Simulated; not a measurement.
Calculated with an electronic-structure code (gas phase, PBE0-D4/def2-TZVP geometries, no zero-point term in ΔE). CBS: MP2 limit from def2 TZ/QZ plus the TZ coupled-cluster correction, frozen cores. Functionals use def2-TZVPP. B3LYP here is the variant with VWN-RPA as its local correlation; programs differ in this. One conformer a species, not always the lowest.

Consider the substitution at a C–C bond: `C=C(Cl)OCC` + `C=C(O)C=N` → `C=C(C=N)OC` + `C=C(Cl)OC`.

```
             level  ΔE (kJ/mol)  difference from CCSD(T)/CBS
            PBE-D4         98.7                          6.4
         r2SCAN-D4         98.1                          5.8
           PBE0-D4         97.7                          5.4
          B3LYP-D4         88.8                         -3.5
           ωB97X-V         88.9                         -3.4
            r2SCAN         98.5                          6.2
              PBE0         99.1                          6.8
     HF/def2-TZVPP         79.3                        -13.0
SCS-MP2/def2-TZVPP         87.7                         -4.6
   CCSD/def2-TZVPP         87.7                         -4.6
CCSD(T)/def2-TZVPP         88.8                         -3.5
    MP2/def2-QZVPP         96.9                          4.6
SCS-MP2/def2-QZVPP         90.1                         -2.2
      HF/CBS(def2)         79.8                        -12.5
     MP2/CBS(def2)         98.2                          5.9
    CCSD/CBS(def2)         91.2                         -1.1
       CCSD(T)/CBS         92.3                            0
```

Largest T1 diagnostic among the species: 0.013.

In def2-TZVPP, CCSD(T) changes the Hartree–Fock value by +9.5 kJ/mol (the triples alone add +1.2 kJ/mol) and MP2 changes it by +15.4 kJ/mol.

CCSD(T)/CBS has its own doubt, a few kJ/mol and more with outer-core shells, so smaller differences from it don't rank the levels.

Wall times of runs on species here (10 to 13 atoms): PBE-D4/def2-TZVPP single point (4 runs), 1.9 to 7 s each on 2 to 4 threads, plus one NVIDIA H100 GPU for one of the runs; PBE0-D4/def2-TZVP vibrational analysis (2 runs), 2.8 to 3.8 min each on 2 to 4 threads. They ran on various AMD EPYC and Arm Neoverse processors. The hosts and some GPUs were shared with other jobs. The program was a development build.
